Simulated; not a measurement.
# BiB: from a trial structure to a relaxed crystal

Level of theory: DFT PBE, scalar-relativistic, plane waves, PAW. Cutoff 420 eV, Γ-centred k mesh, Gaussian smearing, no spin polarisation in the final step.

BiB was placed on the CrB structure type (Cmcm, No. 63), with Bi in place of Cr, at a guessed volume.

```yaml
crystal:
  lattice:
    - [1.91079, -5.04164, 0.00000]
    - [1.91079, 5.04164, 0.00000]
    - [0.00000, 0.00000, 3.79576]
  atoms:
    - { symbol: B, position: [0.55000, 0.45000, 0.75000] }
    - { symbol: B, position: [0.45000, 0.55000, 0.25000] }
    - { symbol: Bi, position: [0.85400, 0.14600, 0.75000] }
    - { symbol: Bi, position: [0.14600, 0.85400, 0.25000] }
```

Cell and atoms relax at zero pressure; the relaxation can't lower the symmetry of the start. After a coarse first stage the cell is made exact in the group found at 0.06 Å.

The zero of energy is the elements' standard structures at the same level; no fitted shifts are applied.

Task: Which crystal results?

Result: It keeps Cmcm (No. 63), but not the shape of the type it started on. Conventional cell: a = 3.657 Å, b = 13.888 Å, c = 3.199 Å. B is coordinated by 2 B at 1.65 Å; Bi has 2 B at 2.56 Å.

```
B Bi
1.0
     1.82827   -6.94395    0.00000
     1.82827    6.94395    0.00000
     0.00000    0.00000    3.19944
B Bi
2 2
Direct
  0.48547 0.51453 0.25000
  0.51453 0.48547 0.75000
  0.85629 0.14371 0.25000
  0.14371 0.85629 0.75000
```

Task: What are its volume, energy, density and gap?

Result: The volume per atom is 20.31 Å³, the density is 8.99 g/cm³ and the energy over the elements is 0.46 eV/atom. The gap on the 14×14×14 mesh is 0 eV (a metal).

The final run used a 14×14×14 mesh on its 4-atom cell and 0.10 eV smearing. For metals, differences of a few meV/atom aren't resolved. Spin–orbit coupling is left out. Symmetry constrained the relaxation, so the result can be a saddle point.

Cost: 4 runs of about 7.8 core-minutes in all, on Arm Neoverse V2 (shared hosts).